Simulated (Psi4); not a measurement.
# U-wB97M-V/aug-cc-pVDZ (sweep point 4) run of BH2F− (SMILES [BH2-]F)

Aim: the vertical ionisation energy of BH2F− at U-wB97M-V/aug-cc-pVDZ (sweep point 4), from 2 runs. 

Program for the calculation: Psi4 1.11.

## 1. Starting point

BH2F− has 4 atoms, charge -1, and is taken as a doublet. SMILES: `[BH2-]F`. Geometry: relaxed at GFN2-xTB.

Bond lengths: B1–F2 1.499 Å, B1–H3 1.242 Å, B1–H4 1.242 Å. Angles: F2–B1–H3 108.4°, F2–B1–H4 108.4°, H3–B1–H4 113.0°.

## 2. A single-point energy at U-wB97M-V/aug-cc-pVDZ (sweep point 4)

bfh2.in

```
memory 1600 MB

molecule {
  -1 2
  B     -0.16315895     0.57528932     0.19347016
  F      1.95002729    -0.88594140     1.38509366
  H     -2.15493029    -0.63054492     0.48412894
  H      0.36804306     0.94119699    -2.06267386
  units bohr
  symmetry c1
}

set {
  basis                aug-cc-pVDZ
  reference            uks
  puream               true
  scf_type             pk
  dft_radial_points    99
  dft_spherical_points 590
  maxiter              150
}

result = energy('wb97m-v')
print_variables()
```

On the command line:

```sh
$ psi4 bfh2.in bfh2.out -n 1
```

bfh2.out:

```text
[...]
  Running in c1 symmetry.
[...]
  Nuclear repulsion =   24.681591592779277
[...]
  Multiplicity = 2
[...]
  Nalpha       = 9
  Nbeta        = 8
[...]
    Number of basis functions: 64
[...]
   @UKS iter   1:  -125.75644689289578   -7.32349e-01   6.55218e-03 ADIIS/DIIS
[...]
   @UKS iter  10:  -125.86104885889485   -9.25256e-08   5.36020e-07 DIIS
[...]
   @S^2 Observed:                7.512293519E-01
[...]
    Orbital Energies [Eh]
    ---------------------
    Alpha Occupied:
       1A    -24.669265     2A     -6.714851     3A     -1.056370
       4A     -0.411472     5A     -0.305614     6A     -0.305597
       7A     -0.277572     8A     -0.176843     9A     -0.012077
    Alpha Virtual:
      10A      0.155231    11A      0.160026    12A      0.169083
      13A      0.184786    14A      0.209571    15A      0.263335
      16A      0.363532    17A      0.383663    18A      0.405834
      19A      0.407081    20A      0.425559    21A      0.428719
      22A      0.459744    23A      0.471294    24A      0.519373
      25A      0.543574    26A      0.561063    27A      0.575013
[...]
  @UKS Final Energy:  -125.86104885889485
   => Energetics <=
    Nuclear Repulsion Energy =             24.6815915927792773
    One-Electron Energy =                -226.4829110854342957
    Two-Electron Energy =                  86.8107619809589295
    DFT Exchange-Correlation Energy =     -10.9407415136763593
    Empirical Dispersion Energy =           0.0000000000000000
    VV10 Nonlocal Energy =                  0.0702501664775904
    Total Energy =                       -125.8610488588948471
[...]
 Multipole Moments:
 ------------------------------------------------------------------------------------
     Multipole            Electronic (a.u.)      Nuclear  (a.u.)        Total (a.u.)
 ------------------------------------------------------------------------------------
 L = 1.  Multiply by 2.5417464519 to convert [e a0] to [Debye]
 Dipole X            :          2.5805286           -1.7653708            0.8151579
 Dipole Y            :         -1.2755388            0.3023381           -0.9732007
 Dipole Z            :          1.7693925           -1.5623787            0.2070138
 Magnitude           :                                                    1.2862568
[...]
```

Run time: 79 s. Hardware: 1 thread of Intel Xeon Platinum 8259CL at 2.50GHz (Skylake/Cascade Lake), shared host; peak memory 0.81 GiB.

## 3. Singlet neutral BH2F

input.in

```
memory 1600 mb

molecule mol {
  0 1
  B     -0.16315895     0.57528932     0.19347016
  F      1.95002729    -0.88594140     1.38509366
  H     -2.15493029    -0.63054492     0.48412894
  H      0.36804306     0.94119699    -2.06267386
  units au
  symmetry c1
}

set basis aug-cc-pVDZ
set puream true
set scf_type pk
set dft_radial_points 99
set dft_spherical_points 590

energy('wb97m-v')
```

On the command line:

```sh
$ psi4 input.in input.out -n 1
```

input.out:

```text
[...]
  Running in c1 symmetry.
[...]
  Nuclear repulsion =   24.681591592779277
[...]
  Multiplicity = 1
[...]
  Nalpha       = 8
  Nbeta        = 8
[...]
    Number of basis functions: 64
[...]
   @RKS iter   1:  -125.79452541171575   -7.70427e-01   5.10131e-03 DIIS/ADIIS
[...]
   @RKS iter   8:  -125.83808162842506   -1.05746e-08   4.02714e-07 DIIS
[...]
    Orbital Energies [Eh]
    ---------------------
    Doubly Occupied:
       1A    -24.925410     2A     -7.021881     3A     -1.303568
       4A     -0.661201     5A     -0.551306     6A     -0.548113
       7A     -0.522843     8A     -0.428950
[...]
  @RKS Final Energy:  -125.83808162842506
   => Energetics <=
    Nuclear Repulsion Energy =             24.6815915927792773
    One-Electron Energy =                -222.3497612632141056
    Two-Electron Energy =                  82.6041803006511799
    DFT Exchange-Correlation Energy =     -10.8415847332951323
    Empirical Dispersion Energy =           0.0000000000000000
    VV10 Nonlocal Energy =                  0.0674924746537179
    Total Energy =                       -125.8380816284250585
[...]
 Multipole Moments:
 ------------------------------------------------------------------------------------
     Multipole            Electronic (a.u.)      Nuclear  (a.u.)        Total (a.u.)
 ------------------------------------------------------------------------------------
 L = 1.  Multiply by 2.5417464519 to convert [e a0] to [Debye]
 Dipole X            :          1.2962790           -1.7653708           -0.4690918
 Dipole Y            :          0.2510125            0.3023381            0.5533506
 Dipole Z            :          1.4392267           -1.5623787           -0.1231520
 Magnitude           :                                                    0.7358060
[...]
```

It took 48 s on 1 thread of Intel Xeon Platinum 8259CL at 2.50GHz (Skylake/Cascade Lake), shared host; peak memory 0.81 GiB.

## 4. Results

Level: U-wB97M-V/aug-cc-pVDZ (sweep point 4).

| quantity | value |
| --- | --- |
| doublet BH2F−: total energy | -125.86105 Eh |
| doublet BH2F−: HOMO energy (highest over α and β) | -0.33 eV |
| doublet BH2F−: LUMO energy (lowest over α and β) | 4.22 eV |
| doublet BH2F−: ⟨S²⟩ | 0.751 |
| singlet neutral BH2F: total energy | -125.83808 Eh |
| singlet neutral BH2F: dipole moment | 1.87 D |
| singlet neutral BH2F: HOMO energy | -11.67 eV |
| singlet neutral BH2F: LUMO energy | -0.94 eV |
| singlet neutral BH2F: HOMO–LUMO gap | 10.73 eV |
| vertical detachment energy (to the singlet neutral) | 0.625 eV |

What this shows: Removing an electron at fixed nuclei costs 0.62 eV (60.3 kJ/mol). 
